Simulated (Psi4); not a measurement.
**LiCl (SMILES [Li][Cl]): MP3/cc-pVTZ**

Aim: the vertical singlet–triplet gap of LiCl at MP3/cc-pVTZ, from 2 runs. 

The calculation is run with Psi4 1.11.

1 further run of the same task is left out (it didn't finish).

**1. The molecule**

LiCl: 2 atoms, total charge 0, spin state singlet. SMILES: `[Li][Cl]`. The shape is that of a PBE0-D4/def2-TZVP optimisation.

Bond lengths: Li1–Cl2 2.014 Å.

**2. The energy at MP3/cc-pVTZ**

input.json reads:

```json
{
  "schema_name": "qcschema_input",
  "schema_version": 1,
  "molecule": {
    "schema_name": "qcschema_molecule",
    "schema_version": 2,
    "symbols": ["Li", "Cl"],
    "geometry": [1.61960867, -0.57846406, 0.81409401, -1.61960867, 0.57846406, -0.81409401],
    "molecular_charge": 0,
    "molecular_multiplicity": 1,
    "fix_symmetry": "c1",
    "fix_com": true,
    "fix_orientation": true
  },
  "driver": "energy",
  "model": {
    "method": "mp3",
    "basis": "cc-pVTZ"
  },
  "keywords": {
    "puream": true,
    "e_convergence": 1e-09,
    "d_convergence": 1e-08,
    "scf_type": "pk",
    "num_frozen_docc": 5,
    "mp_type": "conv"
  }
}
```

Run with:

```
$ psi4 --qcschema input.json -n 1 --memory 2200MB
```

stdout:

```text
[...]
  Running in c1 symmetry.
[...]
  Nuclear repulsion =   13.401573309362261
[...]
  Multiplicity = 1
[...]
  Nalpha       = 10
  Nbeta        = 10
[...]
    Number of basis functions: 64
[...]
   @RHF iter   1:  -467.00525251509060   -4.65347e-01   4.33760e-03 DIIS/ADIIS
[...]
   @RHF iter   9:  -467.05106990449025   -1.27329e-11   6.68302e-09 DIIS
[...]
    Orbital Energies [Eh]
    ---------------------
    Doubly Occupied:
       1A   -104.727198     2A    -10.453538     3A     -7.919700
       4A     -7.919441     5A     -7.919441     6A     -2.479784
       7A     -0.971983     8A     -0.407260     9A     -0.379150
      10A     -0.379150
[...]
  @RHF Final Energy:  -467.05106990449025
   => Energetics <=
    Nuclear Repulsion Energy =             13.4015733093622611
    One-Electron Energy =                -673.7919991168199658
    Two-Electron Energy =                 193.3393559029674691
    Total Energy =                       -467.0510699044903049
[...]
 Multipole Moments:
 ------------------------------------------------------------------------------------
     Multipole            Electronic (a.u.)      Nuclear  (a.u.)        Total (a.u.)
 ------------------------------------------------------------------------------------
 L = 1.  Multiply by 2.5417464519 to convert [e a0] to [Debye]
 Dipole X            :         25.0739501          -22.6745214            2.3994287
 Dipole Y            :         -8.9554837            8.0984968           -0.8569868
 Dipole Z            :         12.6033856          -11.3973161            1.2060695
 Magnitude           :                                                    2.8189161
[...]
	SCS-MP2 Total Energy (a.u.)        :  -467.26346812896611
	SOS-MP2 Total Energy (a.u.)        :  -467.26277716053079
[...]
	SOS-PI-MP2 Total Energy (a.u.)     :  -467.27906233407236
[...]
	MP2 Total Energy (a.u.)            :  -467.26485006583670
[...]
	SCS-MP3 Total Energy (a.u.)        :  -467.26828689001945
[...]
	MP3 Total Energy (a.u.)            :  -467.28412511005007
[...]
```

The result, in JSON:

```text
{
 "driver": "energy",
 "model": {
  "method": "mp3",
  "basis": "cc-pVTZ"
 },
 "success": true,
 "return_result": -467.28412511005007,
 "properties": {
  "calcinfo_nbasis": 64,
  "calcinfo_nmo": 64,
  "calcinfo_nalpha": 10,
  "calcinfo_nbeta": 10,
  "calcinfo_natom": 2,
  "nuclear_repulsion_energy": 13.401573309362261,
  "return_energy": -467.28412511005007,
  "scf_one_electron_energy": -673.79199911682,
  "scf_two_electron_energy": 193.33935590296747,
  "scf_dipole_moment": [2.3994287150318456, -0.8569868153260956, 1.20606945400543],
  "scf_total_energy": -467.05106990449025,
  "scf_iterations": 9,
  "mp2_same_spin_correlation_energy": -0.05092842593064319,
  "mp2_opposite_spin_correlation_energy": -0.16285173541581424,
  "mp2_singles_energy": 0.0,
  "mp2_doubles_energy": -0.21378016134645741,
  "mp2_correlation_energy": -0.21378016134644895,
  "mp2_total_energy": -467.2648500658367
 }
}
```

Wall time 20 s (1 thread of Intel Xeon at 2.50GHz (Skylake/Cascade Lake), shared host); peak memory 0.45 GiB.

**3. The triplet, same level**

job.py reads:

```python
import psi4

psi4.set_memory('2200 MB')
psi4.set_num_threads(1)
psi4.core.set_output_file('run.log', False)

m = psi4.geometry("""
0 3
Li     0.857060    -0.306110     0.430800
Cl    -0.857060     0.306110    -0.430800
symmetry c1
""")

options = {'basis': 'cc-pVTZ', 'reference': 'uhf', 'puream': True, 'e_convergence': 1e-09, 'd_convergence': 1e-08, 'scf_type': 'pk', 'num_frozen_docc': 5, 'maxiter': 100, 'mp_type': 'conv'}
psi4.set_options(options)

energy_value, wavefunction = psi4.energy('mp3', return_wfn=True)
print('E =', round(energy_value, 9))
```

Run with:

```
$ python job.py
```

run.log:

```text
[...]
  Running in c1 symmetry.
[...]
  Nuclear repulsion =   13.401573267131242
[...]
  Multiplicity = 3
[...]
  Nalpha       = 11
  Nbeta        = 9
[...]
    Number of basis functions: 64
[...]
   @UHF iter   1:  -466.88185404417396   -3.41949e-01   1.95343e-03 DIIS/ADIIS
[...]
   @UHF iter  11:  -466.89378949473326   -2.05773e-11   3.78522e-09 DIIS
[...]
   @S^2 Observed:                2.009357140E+00
[...]
    Orbital Energies [Eh]
    ---------------------
    Alpha Occupied:
       1A   -104.965029     2A    -10.689638     3A     -8.174669
       4A     -8.150439     5A     -8.149930     6A     -2.469389
       7A     -1.222009     8A     -0.657982     9A     -0.603252
      10A     -0.579440    11A     -0.169066
    Alpha Virtual:
      12A      0.026257    13A      0.030297    14A      0.036099
      15A      0.110977    16A      0.116867    17A      0.121115
      18A      0.187631    19A      0.190568    20A      0.191473
      21A      0.224011    22A      0.232658    23A      0.246629
      24A      0.382612    25A      0.384197    26A      0.406697
[...]
  @UHF Final Energy:  -466.89378949473326
   => Energetics <=
    Nuclear Repulsion Energy =             13.4015732671312424
    One-Electron Energy =                -670.0201770721903358
    Two-Electron Energy =                 189.7248143103258542
    Total Energy =                       -466.8937894947332552
  UHF NO Occupations:
  HONO-2 :    9  A 1.9957813
  HONO-1 :   10  A 1.0000000
[...]
 Multipole Moments:
 ------------------------------------------------------------------------------------
     Multipole            Electronic (a.u.)      Nuclear  (a.u.)        Total (a.u.)
 ------------------------------------------------------------------------------------
 L = 1.  Multiply by 2.5417464519 to convert [e a0] to [Debye]
 Dipole X            :          0.0000000           -0.0000000            0.0000000
 Dipole Y            :          0.0000000            0.0000000            0.0000000
 Dipole Z            :         -0.5003902           -1.3020944           -1.8024846
 Magnitude           :                                                    1.8024846
[...]
	SCS-MP2 Total Energy (a.u.)        :  -467.06946982484845
	SOS-MP2 Total Energy (a.u.)        :  -467.07008687677074
[...]
	SOS-PI-MP2 Total Energy (a.u.)     :  -467.08364821385055
[...]
	MP2 Total Energy (a.u.)            :  -467.06823572100376
[...]
	SCS-MP3 Total Energy (a.u.)        :  -467.07539723863260
[...]
	MP3 Total Energy (a.u.)            :  -467.09194537614036
[...]
```

The script printed:

```text
E = -467.091945376
```

Run time: 22 s. Hardware: 1 thread of Intel Xeon at 2.50GHz (Skylake/Cascade Lake), shared host; peak memory 0.45 GiB.

**4. What came out**

Level: MP3/cc-pVTZ, 5 core orbitals frozen.

| quantity | value |
| --- | --- |
| singlet: total energy | -467.28413 Eh |
| singlet: HOMO energy (Hartree–Fock orbitals) | -10.32 eV |
| singlet: LUMO energy (Hartree–Fock orbitals) | -0.26 eV |
| singlet: HOMO–LUMO gap (Hartree–Fock orbitals) | 10.05 eV |
| singlet: correlation energy (5 core orbitals frozen) | -233.1 mEh |
| triplet: total energy | -467.09195 Eh |
| triplet: HOMO energy (Hartree–Fock orbitals) (highest over α and β) | -4.60 eV |
| triplet: LUMO energy (Hartree–Fock orbitals) (lowest over α and β) | -3.02 eV |
| triplet: correlation energy (5 core orbitals frozen) | -198.2 mEh |
| triplet: ⟨S²⟩ of the reference determinant | 2.009 |
| vertical energy of the triplet above the singlet | 5.229 eV |

**Reading.** At this shape the triplet lies 5.23 eV (505 kJ/mol) above the singlet.
